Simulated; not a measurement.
**Nudged elastic band run: C₃H₆FN**

input.yaml

```yaml
crystal:
  periodic: [false, false, false]
  atoms:
    - { symbol: C, position_ang: [-0.459763, 0.667418, 1.182307] }
    - { symbol: C, position_ang: [-0.323293, 0.513747, -0.345278] }
    - { symbol: C, position_ang: [0.531923, -0.647834, -0.728618] }
    - { symbol: "N", position_ang: [0.209889, -1.633231, -1.443599] }
    - { symbol: F, position_ang: [1.835116, -0.537311, -0.159257] }
    - { symbol: H, position_ang: [-1.069783, 1.544249, 1.42011] }
    - { symbol: H, position_ang: [0.522106, 0.79148, 1.647711] }
    - { symbol: H, position_ang: [-0.9409, -0.212254, 1.622728] }
    - { symbol: H, position_ang: [-1.298165, 0.370347, -0.816996] }
    - { symbol: H, position_ang: [0.122358, 1.425484, -0.764979] }
    - { symbol: H, position_ang: [0.935911, -2.339095, -1.59363] }
basis:
  gaussian: { orbitals: "6-31G" }
hamiltonian:
  xc: b3lyp
  dispersion: d4
neb:
  order_check: false
  images: 5
  f_tol: 0.05
  max_iterations: 60
  optimiser: fire
  climbing: true
  final_atoms:
    - { symbol: C, position_ang: [-0.55531046, 0.76923477, 1.15762814] }
    - { symbol: C, position_ang: [0.53409412, 0.71341403, 0.12233966] }
    - { symbol: C, position_ang: [0.66519401, -0.27688824, -0.76799703] }
    - { symbol: "N", position_ang: [-0.15726059, -1.34954122, -1.02570736] }
    - { symbol: F, position_ang: [1.77554864, -0.28956949, -1.62701147] }
    - { symbol: H, position_ang: [-1.37658428, 1.44438088, 0.87225141] }
    - { symbol: H, position_ang: [-0.16468735, 1.13268359, 2.11609586] }
    - { symbol: H, position_ang: [-0.99009972, -0.22208878, 1.33984438] }
    - { symbol: H, position_ang: [-1.13218932, -1.32458362, -0.78748935] }
    - { symbol: H, position_ang: [1.24691221, 1.52738314, 0.06682667] }
    - { symbol: H, position_ang: [0.21978174, -2.18142506, -1.44628193] }
  initial_path:
    images:
      - { positions_ang: [[-0.459763, 0.667418, 1.182307], [-0.323293, 0.513747, -0.345278], [0.531923, -0.647834, -0.728618], [0.209889, -1.633231, -1.443599], [1.835116, -0.537311, -0.159257], [-1.069783, 1.544249, 1.42011], [0.522106, 0.79148, 1.647711], [-0.9409, -0.212254, 1.622728], [-1.298165, 0.370347, -0.816996], [0.122358, 1.425484, -0.764979], [0.935911, -2.339095, -1.59363]] }
      - { positions_ang: [[-0.47306, 0.65794548, 1.18152167], [-0.32031959, 0.58289467, -0.33965989], [0.50432811, -0.58793945, -0.74030118], [0.1455759, -1.60547527, -1.36056358], [1.82859908, -0.50949983, -0.32824216], [-1.08246355, 1.5577383, 1.44327697], [0.4916883, 0.75068698, 1.67188815], [-0.98430966, -0.20494665, 1.56574141], [-1.06861781, 0.10666365, -0.85172879], [0.16728757, 1.49065446, -0.70158514], [0.85669064, -2.29572233, -1.51984847]] }
      - { positions_ang: [[-0.48635699, 0.64847296, 1.18073635], [-0.31734617, 0.65204235, -0.33404177], [0.47673322, -0.52804491, -0.75198436], [0.08126279, -1.57771954, -1.27752816], [1.82208217, -0.48168866, -0.49722731], [-1.0951441, 1.57122759, 1.46644394], [0.4612706, 0.70989396, 1.6960653], [-1.02771932, -0.19763929, 1.50875483], [-0.83907063, -0.15701971, -0.88646159], [0.21221715, 1.55582491, -0.63819128], [0.77747028, -2.25234966, -1.44606695]] }
      - { positions_ang: [[-0.49965399, 0.63900044, 1.17995102], [-0.31437276, 0.72119002, -0.32842366], [0.44913833, -0.46815036, -0.76366754], [0.01694969, -1.54996381, -1.19449273], [1.81556525, -0.45387749, -0.66621247], [-1.10782465, 1.58471689, 1.48961092], [0.4308529, 0.66910094, 1.72024245], [-1.07112898, -0.19033194, 1.45176824], [-0.60952344, -0.42070306, -0.92119438], [0.25714672, 1.62099537, -0.57479742], [0.69824993, -2.20897699, -1.37228542]] }
      - { positions_ang: [[-0.51820615, 0.68241188, 1.17251006], [-0.03155046, 0.71859802, -0.17816922], [0.52115689, -0.40439632, -0.7651107], [-0.0411204, -1.48315628, -1.13823094], [1.80222638, -0.39910815, -0.9864788], [-1.19741119, 1.53793822, 1.28382442], [0.23233948, 0.82362849, 1.85219359], [-1.04411923, -0.20091755, 1.41446029], [-0.7837454, -0.72199658, -0.87662604], [0.58706855, 1.58979129, -0.36092272], [0.53876053, -2.19979301, -1.39695092]] }
      - { positions_ang: [[-0.5367583, 0.72582333, 1.1650691], [0.25127183, 0.71600602, -0.02791478], [0.59317545, -0.34064228, -0.76655387], [-0.0991905, -1.41634875, -1.08196915], [1.78888751, -0.34433882, -1.30674514], [-1.28699774, 1.49115955, 1.07803791], [0.03382606, 0.97815604, 1.98414473], [-1.01710948, -0.21150317, 1.37715233], [-0.95796736, -1.0232901, -0.8320577], [0.91699038, 1.55858721, -0.14704802], [0.37927113, -2.19060904, -1.42161642]] }
      - { positions_ang: [[-0.55531046, 0.76923477, 1.15762814], [0.53409412, 0.71341403, 0.12233966], [0.66519401, -0.27688824, -0.76799703], [-0.15726059, -1.34954122, -1.02570736], [1.77554864, -0.28956949, -1.62701147], [-1.37658428, 1.44438088, 0.87225141], [-0.16468735, 1.13268359, 2.11609586], [-0.99009972, -0.22208878, 1.33984438], [-1.13218932, -1.32458362, -0.78748935], [1.24691221, 1.52738314, 0.06682667], [0.21978174, -2.18142506, -1.44628193]] }
```

Launched with:

```bash
$ dft run input.yaml --threads 1 --pin off --max-ram 2048MiB --backend cpu --events-out ev --progress --plain --runs-dir out
```

Output, in part (warnings, iteration lines, the closing report on the highest movable image, with atoms numbered from 0):

```
NEB end point (image 0): max|allowed force component| = 1.930e-2 eV/Å (the criterion of neb.relax_end_points is 1.000e-2)
NEB end point (image 6): max|allowed force component| = 1.814e-2 eV/Å (the criterion of neb.relax_end_points is 1.000e-2)
NEB iter   1: max|band force component| = 1.101e1 eV/Å  barrier→ = 6.6015 eV  barrier← = 6.2945 eV  Δτ_max = 0.1647 Å  (173 SCF iters)
NEB iter   2: max|band force component| = 5.752e0 eV/Å  barrier→ = 4.3701 eV  barrier← = 4.0631 eV  Δτ_max = 0.2000 Å  (141 SCF iters)
NEB iter   3: max|band force component| = 4.152e0 eV/Å  barrier→ = 3.3842 eV  barrier← = 3.0772 eV  Δτ_max = 0.0661 Å  (135 SCF iters)
NEB iter   4: max|band force component| = 2.782e0 eV/Å  barrier→ = 2.9929 eV  barrier← = 2.6859 eV  Δτ_max = 0.0513 Å  (139 SCF iters)
NEB iter   5: max|band force component| = 3.216e0 eV/Å  barrier→ = 2.8407 eV  barrier← = 2.5337 eV  Δτ_max = 0.0510 Å  (131 SCF iters)
NEB iter   6: max|band force component| = 3.488e0 eV/Å  barrier→ = 2.7254 eV  barrier← = 2.4183 eV  Δτ_max = 0.0146 Å  (131 SCF iters)
NEB iter   7: max|band force component| = 1.439e0 eV/Å  barrier→ = 2.7014 eV  barrier← = 2.3944 eV  Δτ_max = 0.0203 Å  (131 SCF iters)
NEB iter   8: max|band force component| = 1.704e0 eV/Å  barrier→ = 2.6553 eV  barrier← = 2.3483 eV  Δτ_max = 0.0068 Å  (131 SCF iters)
NEB iter   9: max|band force component| = 1.144e0 eV/Å  barrier→ = 2.6348 eV  barrier← = 2.3278 eV  Δτ_max = 0.0104 Å  (117 SCF iters)
NEB iter  10: max|band force component| = 1.104e0 eV/Å  barrier→ = 2.6351 eV  barrier← = 2.3281 eV  Δτ_max = 0.0148 Å  (125 SCF iters)
NEB iter  11: max|band force component| = 1.150e0 eV/Å  barrier→ = 2.6684 eV  barrier← = 2.3614 eV  Δτ_max = 0.0184 Å  (129 SCF iters)
NEB iter  12: max|band force component| = 1.002e0 eV/Å  barrier→ = 2.6994 eV  barrier← = 2.3924 eV  Δτ_max = 0.0211 Å  (128 SCF iters)
NEB iter  13: max|band force component| = 7.967e-1 eV/Å  barrier→ = 2.7389 eV  barrier← = 2.4319 eV  Δτ_max = 0.0245 Å  (128 SCF iters)
NEB iter  14: max|band force component| = 1.027e0 eV/Å  barrier→ = 2.7987 eV  barrier← = 2.4917 eV  Δτ_max = 0.0302 Å  (128 SCF iters)
NEB iter  15: max|band force component| = 6.660e-1 eV/Å  barrier→ = 2.8650 eV  barrier← = 2.5580 eV  Δτ_max = 0.0364 Å  (129 SCF iters)
NEB iter  16: max|band force component| = 6.117e-1 eV/Å  barrier→ = 2.9494 eV  barrier← = 2.6424 eV  Δτ_max = 0.0423 Å  (127 SCF iters)
NEB iter  17: max|band force component| = 6.818e-1 eV/Å  barrier→ = 3.0461 eV  barrier← = 2.7391 eV  Δτ_max = 0.0471 Å  (125 SCF iters)
NEB iter  18: max|band force component| = 7.780e-1 eV/Å  barrier→ = 3.1481 eV  barrier← = 2.8411 eV  Δτ_max = 0.0507 Å  (127 SCF iters)
NEB iter  19: max|band force component| = 6.254e-1 eV/Å  barrier→ = 3.2481 eV  barrier← = 2.9411 eV  Δτ_max = 0.0529 Å  (126 SCF iters)
NEB iter  20: max|band force component| = 8.707e-1 eV/Å  barrier→ = 3.3491 eV  barrier← = 3.0421 eV  Δτ_max = 0.0124 Å  (126 SCF iters)
NEB iter  21: max|band force component| = 8.192e-1 eV/Å  barrier→ = 3.3422 eV  barrier← = 3.0352 eV  Δτ_max = 0.0094 Å  (124 SCF iters)
NEB iter  22: max|band force component| = 5.039e-1 eV/Å  barrier→ = 3.3382 eV  barrier← = 3.0312 eV  Δτ_max = 0.0066 Å  (120 SCF iters)
NEB iter  23: max|band force component| = 1.636e0 eV/Å  barrier→ = 3.3360 eV  barrier← = 3.0290 eV  CI = image 3  Δτ_max = 0.0209 Å  (121 SCF iters)
NEB iter  24: max|band force component| = 1.181e0 eV/Å  barrier→ = 3.3757 eV  barrier← = 3.0687 eV  CI = image 3  Δτ_max = 0.0351 Å  (123 SCF iters)
NEB iter  25: max|band force component| = 4.674e-1 eV/Å  barrier→ = 3.4051 eV  barrier← = 3.0981 eV  CI = image 3  Δτ_max = 0.0369 Å  (133 SCF iters)
NEB iter  26: max|band force component| = 6.270e-1 eV/Å  barrier→ = 3.3778 eV  barrier← = 3.0708 eV  CI = image 3  Δτ_max = 0.0079 Å  (133 SCF iters)
NEB iter  27: max|band force component| = 4.968e-1 eV/Å  barrier→ = 3.3787 eV  barrier← = 3.0717 eV  CI = image 3  Δτ_max = 0.0141 Å  (117 SCF iters)
NEB iter  28: max|band force component| = 3.110e-1 eV/Å  barrier→ = 3.3807 eV  barrier← = 3.0737 eV  CI = image 3  Δτ_max = 0.0168 Å  (122 SCF iters)
NEB iter  29: max|band force component| = 2.272e-1 eV/Å  barrier→ = 3.3783 eV  barrier← = 3.0713 eV  CI = image 3  Δτ_max = 0.0180 Å  (126 SCF iters)
NEB iter  30: max|band force component| = 2.613e-1 eV/Å  barrier→ = 3.3716 eV  barrier← = 3.0646 eV  CI = image 3  Δτ_max = 0.0038 Å  (130 SCF iters)
NEB iter  31: max|band force component| = 2.179e-1 eV/Å  barrier→ = 3.3715 eV  barrier← = 3.0645 eV  CI = image 3  Δτ_max = 0.0068 Å  (105 SCF iters)
NEB iter  32: max|band force component| = 2.867e-1 eV/Å  barrier→ = 3.3717 eV  barrier← = 3.0647 eV  CI = image 3  Δτ_max = 0.0083 Å  (115 SCF iters)
NEB iter  33: max|band force component| = 1.379e-1 eV/Å  barrier→ = 3.3704 eV  barrier← = 3.0634 eV  CI = image 3  Δτ_max = 0.0098 Å  (117 SCF iters)
NEB iter  34: max|band force component| = 1.615e-1 eV/Å  barrier→ = 3.3681 eV  barrier← = 3.0611 eV  CI = image 3  Δτ_max = 0.0024 Å  (116 SCF iters)
NEB iter  35: max|band force component| = 1.394e-1 eV/Å  barrier→ = 3.3675 eV  barrier← = 3.0605 eV  CI = image 3  Δτ_max = 0.0037 Å  (100 SCF iters)
NEB iter  36: max|band force component| = 1.988e-1 eV/Å  barrier→ = 3.3670 eV  barrier← = 3.0600 eV  CI = image 3  Δτ_max = 0.0051 Å  (107 SCF iters)
NEB iter  37: max|band force component| = 8.872e-2 eV/Å  barrier→ = 3.3658 eV  barrier← = 3.0588 eV  CI = image 3  Δτ_max = 0.0061 Å  (113 SCF iters)
NEB iter  38: max|band force component| = 1.319e-1 eV/Å  barrier→ = 3.3645 eV  barrier← = 3.0575 eV  CI = image 3  Δτ_max = 0.0066 Å  (114 SCF iters)
NEB iter  39: max|band force component| = 1.342e-1 eV/Å  barrier→ = 3.3626 eV  barrier← = 3.0556 eV  CI = image 3  Δτ_max = 0.0071 Å  (116 SCF iters)
NEB iter  40: max|band force component| = 1.303e-1 eV/Å  barrier→ = 3.3606 eV  barrier← = 3.0536 eV  CI = image 3  Δτ_max = 0.0080 Å  (114 SCF iters)
NEB iter  41: max|band force component| = 1.612e-1 eV/Å  barrier→ = 3.3588 eV  barrier← = 3.0518 eV  CI = image 3  Δτ_max = 0.0099 Å  (120 SCF iters)
NEB iter  42: max|band force component| = 1.491e-1 eV/Å  barrier→ = 3.3566 eV  barrier← = 3.0496 eV  CI = image 3  Δτ_max = 0.0125 Å  (131 SCF iters)
NEB iter  43: max|band force component| = 1.534e-1 eV/Å  barrier→ = 3.3541 eV  barrier← = 3.0471 eV  CI = image 3  Δτ_max = 0.0158 Å  (129 SCF iters)
NEB iter  44: max|band force component| = 2.520e-1 eV/Å  barrier→ = 3.3515 eV  barrier← = 3.0445 eV  CI = image 3  Δτ_max = 0.0192 Å  (129 SCF iters)
NEB iter  45: max|band force component| = 6.664e-1 eV/Å  barrier→ = 3.3522 eV  barrier← = 3.0451 eV  CI = image 3  Δτ_max = 0.0052 Å  (129 SCF iters)
NEB iter  46: max|band force component| = 9.240e-2 eV/Å  barrier→ = 3.3487 eV  barrier← = 3.0417 eV  CI = image 3  Δτ_max = 0.0007 Å  (113 SCF iters)
NEB iter  47: max|band force component| = 9.031e-2 eV/Å  barrier→ = 3.3487 eV  barrier← = 3.0417 eV  CI = image 3  Δτ_max = 0.0014 Å  (97 SCF iters)
NEB iter  48: max|band force component| = 8.568e-2 eV/Å  barrier→ = 3.3486 eV  barrier← = 3.0416 eV  CI = image 3  Δτ_max = 0.0020 Å  (96 SCF iters)
NEB iter  49: max|band force component| = 7.828e-2 eV/Å  barrier→ = 3.3484 eV  barrier← = 3.0414 eV  CI = image 3  Δτ_max = 0.0026 Å  (99 SCF iters)
NEB iter  50: max|band force component| = 6.887e-2 eV/Å  barrier→ = 3.3482 eV  barrier← = 3.0412 eV  CI = image 3  Δτ_max = 0.0031 Å  (97 SCF iters)
NEB iter  51: max|band force component| = 6.390e-2 eV/Å  barrier→ = 3.3480 eV  barrier← = 3.0410 eV  CI = image 3  Δτ_max = 0.0035 Å  (100 SCF iters)
NEB iter  52: max|band force component| = 5.552e-2 eV/Å  barrier→ = 3.3476 eV  barrier← = 3.0406 eV  CI = image 3  Δτ_max = 0.0045 Å  (106 SCF iters)
NEB iter  53: max|band force component| = 4.394e-2 eV/Å  barrier→ = 3.3473 eV  barrier← = 3.0403 eV  CI = image 3  Δτ_max = 0.0000 Å  (232 SCF iters)
Total energy: -7410.58881448 eV, -272.3341158546 hartree
Atom 0 at    -0.533007     0.642108     1.191985 Å, force     0.004117    -0.001152    -0.009696 eV/Å
Atom 1 at    -0.023951     0.695746    -0.257732 Å, force     0.000541     0.001226    -0.012013 eV/Å
Atom 2 at     0.771095    -0.384678    -0.757026 Å, force    -0.012891    -0.008166    -0.016968 eV/Å
Atom 3 at     0.005118    -1.377884    -1.165783 Å, force    -0.017289    -0.002177     0.008267 eV/Å
Atom 4 at     2.137541    -0.425755    -0.952423 Å, force     0.005940    -0.002778     0.027061 eV/Å
Atom 5 at    -1.283450     1.427158     1.331469 Å, force    -0.024629    -0.028759     0.003109 eV/Å
Atom 6 at     0.262295     0.813636     1.933156 Å, force     0.000489     0.022764    -0.007715 eV/Å
Atom 7 at    -1.010681    -0.316118     1.430513 Å, force     0.040775    -0.016068    -0.006054 eV/Å
Atom 8 at    -0.887725    -0.480325    -0.910112 Å, force    -0.000881     0.048391    -0.001222 eV/Å
Atom 9 at     0.301418     1.693888    -0.554959 Å, force     0.006734    -0.004650     0.006911 eV/Å
Atom 10 at     0.326744    -2.344778    -1.268588 Å, force    -0.002907    -0.008631     0.008318 eV/Å
Dipole moment:    -0.059814    -0.260431     0.099605 e Å
```

The forces met the threshold. Neighbouring images differ by up to 2.5 eV, so the band resolves the path poorly. The order of the stationary point at the top wasn't checked. The orbitals stay closed-shell, which can raise the energy where a bond breaks towards radicals; this wasn't checked here. Limits of this set-up: no polarisation functions.

Final band (atoms are numbered from 1 in the order of the input):

```csv
image,path coordinate (Å),energy (kcal/mol),C2–H9 (Å),N4–H9 (Å)
0,0.00,0.0,1.09,2.58
1,0.73,1.0,1.09,2.57
2,1.45,18.7,1.12,1.98
3,2.16,77.2,1.60,1.29
4,2.94,28.7,2.34,1.01
5,3.71,9.6,2.74,1.00
6,4.47,7.1,2.79,1.00
```

Run time: 9.1 min on 1 thread of Arm Neoverse V2 (shared host), peak memory 0.13 GiB.
